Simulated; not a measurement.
Input file:

```yaml
crystal:
  periodic: [false, false, false]
  atoms:
    - {symbol: Ti, position_ang: [0.000000, 0.000000, 0.000000]}
    - {symbol: F, position_ang: [0.000000, 0.000000, -2.015600]}
    - {symbol: F, position_ang: [0.000000, 0.000000, 2.015600]}
basis:
  gaussian: {orbitals: def2-SVP}
magnetization: {spin_polarized: false, initial_magnetization: 6}
correlation: {method: ccsdt_q, electrons: outside_noble_gas}
```

```sh
$ dft run in.yaml --threads 2 --pin off --events-out ev --progress --plain --max-ram 16896MiB --backend cuda --devices 0, --max-vram 18GiB
```

(1) Roughly how long does this take on 2 threads of AMD EPYC 7R13 with a shared H100 80 GB, shared host, and how much host memory?

```
1088 factors; integrals over basis functions are off by at most 1.4e-7 eV
mean field evaluation 1: about -28472.5779 eV, gradient 2.2e1 eV
mean field evaluation 2: about -28472.6649 eV, gradient 2.2e1 eV
mean field evaluation 4: about -28472.9225 eV, gradient 4.8e0 eV
mean field evaluation 8: about -28474.2229 eV, gradient 1.3e0 eV
mean field evaluation 16: about -28479.9382 eV, gradient 1.5e1 eV
mean field evaluation 32: about -28483.0713 eV, gradient 6.3e-1 eV
mean field evaluation 64: about -28483.4578 eV, gradient 2.7e-4 eV
mean field evaluation 96: about -28483.4414 eV, gradient 2.4e0 eV
mean field evaluation 128: about -28482.7834 eV, gradient 2.8e-3 eV
mean field evaluation 160: about -28474.3389 eV, gradient 4.1e-1 eV
...
cycle 117  -9.46794592 eV  change   -4.5e-9 eV  update   3.2e-6
cycle 118  -9.46794610 eV  change   -1.8e-7 eV  update   2.8e-6
cycle 119  -9.46794616 eV  change   -5.7e-8 eV  update   2.3e-6
cycle 120  -9.46794614 eV  change    2.0e-8 eV  update   2.1e-6
cycle   1  -9.46794440 eV  update   2.4e-6
cycle   2  -9.46794420 eV  change    1.9e-7 eV  update   2.3e-6
cycle   3  -9.46794341 eV  change    7.9e-7 eV  update   2.3e-6
cycle   4  -9.46794386 eV  change   -4.5e-7 eV  update   1.9e-6
cycle   5  -9.46794467 eV  change   -8.0e-7 eV  update   2.0e-6
cycle   6  -9.46794471 eV  change   -4.7e-8 eV  update   2.1e-6
perturbative correction -0.00589346 eV, -0.0002165807 hartree
Total energy: -28492.93163346 eV, -1047.0959243271 hartree
```

## Answers

(1) 59 s wall and 1.1 GiB.
